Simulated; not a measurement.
Candidate structures of CdSe, relaxed level by level: CdSe (Fm-3m, No. 225, 2 atoms in the cell; start mp-1055; high-pressure phase); wurtzite CdSe; zinc-blende CdSe. Levels: LDA (plane waves, PAW), PBE (plane waves, PAW), PBEsol (PAW), r²SCAN (PAW).

Q: Rank the structures in energy at 0 K, level by level.

A: Lowest: LDA, zinc-blende CdSe (within 10 meV/atom of wurtzite CdSe, too close to call); PBE, zinc-blende CdSe (within 10 meV/atom of wurtzite CdSe, too close to call); PBEsol, zinc-blende CdSe (within 10 meV/atom of wurtzite CdSe, too close to call); r²SCAN, wurtzite CdSe (within 10 meV/atom of zinc-blende CdSe, too close to call). Energies above the lowest of these candidates, meV/atom:

| structure | LDA | PBE | PBEsol | r²SCAN |
|---|---|---|---|---|
| wurtzite CdSe | 1 | 1 | 1 | 0 |
| zinc-blende CdSe | 0 | 0 | 0 | 0 |
| CdSe (Fm-3m, No. 225, 2 atoms in the cell; start mp-1055; high-pressure phase) | 81 | 147 | 92 | 104 |

Started from generated prototype structures: zinc-blende CdSe; wurtzite CdSe.

Static-lattice energies; unlike cells have unlike k meshes, which leaves some meV/atom of uncertainty, and other structures than these can lie lower.

Note: the relaxation could not lower the start's symmetry, so the cell can be a saddle point above a distorted one.

A start named mp-… is a Materials Project structure, which need not be a measured phase.
